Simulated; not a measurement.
Input: A basis named .json is the Basis Set Exchange file of that set.

Input:
```yaml
crystal:
  periodic: [false, false, false]
  atoms:
    - {symbol: O, position_ang: [-1.26170112, 0.44861239, -0.01279754]}
    - {symbol: S, position_ang: [-0.01151049, -0.41288437, -0.00531408]}
    - {symbol: O, position_ang: [1.28472211, 0.37715635, 0.02342570]}
basis:
  gaussian:
    orbitals: cc-pV_T+d_Z.json
    fitting: {mean_field: def2-universal-jkfit, correlation: cc-pVTZ-RIFIT.json}
total_charge: -1
magnetization: {spin_polarized: true, initial_magnetization: 1}
correlation: {method: mp2, electrons: outside_noble_gas}
```

Problem. Predict the final energy.

Solution. -547.97236 Eh (RI-MP2/cc-pV(T+d)Z). The basis has 99 functions.
